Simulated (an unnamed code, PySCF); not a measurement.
Species: C2H9NSi2, charge 0, multiplicity 1. SMILES: [SiH3]N([SiH3])C=C
Structure (B3LYP-D3(BJ)/def2-TZVP (unnamed code) minimum search):
```xyz
14

C      2.3752    -0.4160     0.2965
C      1.3715     0.4572     0.2010
N      0.0152     0.1590    -0.0027
Si    -0.4924    -1.5046    -0.1829
Si    -1.1722     1.4410    -0.0366
H      2.2390    -1.4880     0.2309
H      3.3830    -0.0592     0.4464
H      1.5875     1.5178     0.2798
H     -1.9598    -1.4491    -0.3660
H     -0.1655    -2.3026     1.0203
H      0.1460    -2.1338    -1.3606
H     -0.4342     2.7224     0.0108
H     -1.9823     1.3653    -1.2733
H     -2.0956     1.3571     1.1194
```
Charge 0, spin multiplicity 1.


Quantity: enthalpy of formation at 298 K (from the atomisation energy, B3LYP-D3(BJ)/def2-TZVP harmonic zero-point and thermal terms from PySCF, and the atoms' enthalpies of formation in the G2/97 table, which holds older values for B and Si; no spin-orbit terms, and no core term in the frozen-core levels), in kcal/mol. Valence correlation only, unless marked. Open shells are spin-unrestricted. No spin-orbit coupling. Non-relativistic. The coupled-cluster limit lacks core correlation, which all-electron functionals hold. CBS marks a two-point X^-3 extrapolation of the correlation energy; Hartree-Fock from the larger set.

| level | program | enthalpy of formation at 298 K (kcal/mol) |
|---|---|---|
| PBE/def2-TZVPD | unnamed code | 6.8 |
| PBE-D3(BJ)/def2-TZVPD | unnamed code + dftd3 | -1.4 |

### Question
Predict the CCSD(T)/CBS(cc-pV(T+d)Z,cc-pV(Q+d)Z) result (unnamed code).

### Answer
5.7 kcal/mol, so PBE-D3(BJ)/def2-TZVPD differs from it by -7.1 kcal/mol.
